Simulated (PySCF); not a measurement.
Gas-phase reaction: 4 SiH2 + 3 C4H6 (cyclic) = 4 H3SiCCH + C4H10 (n-butane)

Energies from PySCF, thermal terms from the rigid-rotor harmonic-oscillator model, ideal gas at 1 bar. S°(298 K) at PBE0/def2-TZVP differs from the NASA 1993 table for C4H10 (n-butane) (-9 J/mol/K); whether the harmonic model or the table's entry is off was not settled. † marks an energy on the PBE0/def2-TZVP geometry and frequencies; other levels use their own. MP2 and CCSD(T) freeze the core. All species are closed-shell singlets. B3LYP is the form with VWN-RPA correlation. MP2 isn't extrapolated to the basis-set limit; its ΔH°(298 K) is -746.6 kJ in def2-SVP and -813.3 kJ in def2-TZVPP. CCSD(T) isn't extrapolated to the basis-set limit. The harmonic model lacks anharmonicity and excited electronic states, which grow with temperature; levels with a mode under 35 cm⁻¹ are left out. Internal rotation in C4H10 (n-butane) is treated as a harmonic vibration of one conformer, which makes the entropy rough.

```csv
level,"ΔE electronic, kJ","ΔH°(298 K), kJ","ΔS°(298 K), J/K","ΔG°(1000 K), kJ"
B3LYP/def2-TZVP†,-723,-726,-242,-509
BLYP/def2-TZVP†,-722,-726,-242,-508
CCSD(T)/def2-SVP†,-654,-658,-242,-441
M06-2X/def2-TZVP†,-720,-723,-242,-506
MP2/def2-TZVPP†,-810,-813,-242,-596
PBE/def2-SVP,-591,-591,-242,-373
PBE0/def2-TZVP,-660,-663,-242,-446
```
ΔH° is lowest at MP2/def2-TZVPP† and highest at PBE/def2-SVP. No reference value is set beside these.
